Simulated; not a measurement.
in.yaml

```yaml
crystal:
  periodic: [false, false, false]
  atoms:
    - {symbol: N, position_ang: [0.000000, -0.402222, 1.503030]}
    - {symbol: O, position_ang: [0.000000, 0.563274, 0.584427]}
    - {symbol: S, position_ang: [0.000000, -0.105356, -0.948167]}
basis:
  gaussian: {orbitals: cc-pVDZ}
magnetization: {spin_polarized: true, initial_magnetization: 1}
correlation: {method: bccd, electrons: outside_noble_gas}
output: {forces: true}
```

```sh
$ dft run in.yaml --threads 1 --pin off --events-out ev --progress --plain --max-ram 2393MiB
```

(1) Roughly how long does this take on 1 thread of AMD EPYC 7B13, shared host, and how much host memory?

```
462 factors; integrals over basis functions are off by at most 1.3e-3 eV
mean field evaluation 1: about -14327.2874 eV, gradient 2.0e1 eV
mean field evaluation 2: about -14327.3787 eV, gradient 2.0e1 eV
mean field evaluation 4: about -14329.6546 eV, gradient 4.9e0 eV
mean field evaluation 8: about -14329.9532 eV, gradient 1.6e0 eV
mean field evaluation 16: about -14332.5354 eV, gradient 1.4e-1 eV
mean field evaluation 32: about -14332.5356 eV, gradient 5.3e-4 eV
mean field evaluation 64: about -14329.9239 eV, gradient 2.0e-3 eV
mean field evaluation 96: about -14332.1203 eV, gradient 1.6e-6 eV
mean field evaluation 128: about -14332.1508 eV, gradient 6.2e-1 eV
mean field evaluation 160: about -14331.7115 eV, gradient 2.1e-3 eV
...
mean field -14332.53558177 eV, -526.7109676884 hartree, gradient 2.9e-6 eV, S^2 1.744211; 21 other end points of the search recorded, 0 dependent functions left out
determinant -14332.53558177 eV, -526.7109676884 hartree, with singles and doubles -14344.17318380 eV, -527.1386416750 hartree
determinant -14332.12034898 eV, -526.6957081650 hartree, with singles and doubles -14343.55388765 eV, -527.1158829611 hartree
determinant -14331.71153759 eV, -526.6806846235 hartree, with singles and doubles -14343.61698046 eV, -527.1182015792 hartree
determinant -14331.71134387 eV, -526.6806775045 hartree, with singles and doubles -14343.62386267 eV, -527.1184544957 hartree
determinant -14331.62792195 eV, -526.6776118053 hartree, with singles and doubles -14343.23156893 eV, -527.1040379668 hartree
determinant -14331.31299770 eV, -526.6660385525 hartree, with singles and doubles -14342.98473581 eV, -527.0949670167 hartree
determinant -14331.29871993 eV, -526.6655138544 hartree, with singles and doubles -14342.94144474 eV, -527.0933760991 hartree
determinant -14330.24215240 eV, -526.6266857137 hartree, with singles and doubles -14342.65361250 eV, -527.0827984596 hartree
determinant -14330.17613362 eV, -526.6242595683 hartree, with singles and doubles -14342.82916871 eV, -527.0892500314 hartree
determinant -14329.36051508 eV, -526.5942861398 hartree, with singles and doubles -14341.95051524 eV, -527.0569601118 hartree
determinant -14332.53558177 eV, -526.7109676884 hartree, with singles and doubles -14344.19727201 eV, -527.1395269001 hartree
determinant -14331.71134387 eV, -526.6806775045 hartree, with singles and doubles -14343.71137193 eV, -527.1216704017 hartree
7 core orbitals not correlated: weight in the atoms' cores, before any rotation towards them, 1.000 or more for the frozen orbitals, at most 0.000 for the correlated occupied ones
reference -14332.53558177 eV, -526.7109676884 hartree; 9, 8 occupied and 30, 31 virtual orbitals, 462 factors
second order -10.69128572 eV of doubles, -0.00000000 eV of singles
...
cycle  14  -11.59155438 eV  change    1.6e-5 eV  update   3.1e-5
cycle  15  -11.59156483 eV  change   -1.0e-5 eV  update   1.9e-5
cycle  16  -11.59156380 eV  change    1.0e-6 eV  update   1.1e-5
cycle  17  -11.59156116 eV  change    2.6e-6 eV  update   5.8e-6
cycle  18  -11.59156421 eV  change   -3.0e-6 eV  update   3.5e-6
cycle  19  -11.59156240 eV  change    1.8e-6 eV  update   1.9e-6
cycle  20  -11.59156246 eV  change   -5.7e-8 eV  update   8.9e-7
cycle  21  -11.59156209 eV  change    3.7e-7 eV  update   4.4e-7
cycle  22  -11.59156195 eV  change    1.4e-7 eV  update   2.6e-7
cycle  23  -11.59156189 eV  change    6.1e-8 eV  update   1.3e-7
WARN: the results are in doubt because among natural orbitals full CI differs from the method by -0.119 eV
the calculation of the forces begins
Total energy: -14344.12714366 eV, -527.1369497307 hartree
Atom 0 at     0.000000    -0.402222     1.503030 Å, force    -0.000000     0.700881     0.240428 eV/Å
Atom 1 at     0.000000     0.563274     0.584427 Å, force    -0.000000    -0.864750     0.694051 eV/Å
Atom 2 at     0.000000    -0.105356    -0.948167 Å, force     0.000000     0.163868    -0.934479 eV/Å
Dipole moment:    -0.000000    -0.037088    -0.134912 e Å
In doubt: among natural orbitals full CI differs from the method by -0.119 eV
```

Forces (eV/Å):
```
N    0.000  0.701  0.240
O    0.000 -0.865  0.694
S    0.000  0.164 -0.934
```

The singles that turn the determinant into the Brueckner one have T1 = 0.052.

Answers

(1) 19 s wall and 0.21 GiB.
